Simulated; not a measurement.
The input, for the program:

```yaml
crystal:
  periodic: [false, false, false]
  atoms:
    - {symbol: Ga, position_ang: [0.000000, 0.000000, -3.135100]}
    - {symbol: Ga, position_ang: [0.000000, 0.000000, -0.443400]}
    - {symbol: O, position_ang: [0.000000, 0.000000, 1.313400]}
    - {symbol: H, position_ang: [0.000000, 0.000000, 2.265100]}
basis:
  gaussian: {orbitals: "6-31G*"}
magnetization: {spin_polarized: false, initial_magnetization: 1}
correlation: {method: ccsd_t, electrons: outside_noble_gas, diis_vectors: 2}
accuracy: high
```

```sh
$ dft run in.yaml --threads 1 --pin off --events-out ev --progress --plain --max-ram 2393MiB
```

Output:

```
1459 factors; integrals over basis functions are off by at most 3.6e-9 eV
mean field evaluation 1: about -106702.5537 eV, gradient 3.9e1 eV
mean field evaluation 2: about -106702.5891 eV, gradient 3.9e1 eV
mean field evaluation 4: about -106705.9930 eV, gradient 2.4e0 eV
mean field evaluation 8: about -106706.0294 eV, gradient 3.3e-1 eV
mean field evaluation 16: about -106706.0298 eV, gradient 2.5e-8 eV
mean field evaluation 32: about -106706.0298 eV, gradient 3.6e-5 eV
mean field evaluation 64: about -106706.0288 eV, gradient 3.0e-1 eV
mean field evaluation 96: about -106704.1899 eV, gradient 6.0e-2 eV
mean field evaluation 128: about -106703.1950 eV, gradient 6.3e-1 eV
mean field evaluation 160: about -106703.1894 eV, gradient 2.1e-1 eV
...
cycle  21  -8.07753401 eV  change   -3.5e-9 eV  update   1.1e-7
cycle  22  -8.07753405 eV  change   -3.9e-8 eV  update   7.0e-8
cycle  23  -8.07753407 eV  change   -2.1e-8 eV  update   4.6e-8
cycle  24  -8.07753389 eV  change    1.8e-7 eV  update   9.7e-8
cycle  25  -8.07753392 eV  change   -2.6e-8 eV  update   3.7e-8
cycle  26  -8.07753391 eV  change    1.2e-8 eV  update   1.8e-8
cycle  27  -8.07753391 eV  change   -2.2e-9 eV  update   1.1e-8
cycle  28  -8.07753391 eV  change   9.8e-10 eV  update   6.2e-9
cycle  29  -8.07753391 eV  change  -1.4e-10 eV  update   3.1e-9
cycle  30  -8.07753391 eV  change  -1.8e-10 eV  update   1.5e-9
perturbative correction -0.21653883 eV, -0.0079576553 hartree
Total energy: -106714.32388066 eV, -3921.6790690474 hartree
```

Ran on 1 thread of AMD EPYC 9R45, shared host: 17 s wall, 0.39 GiB peak host memory.
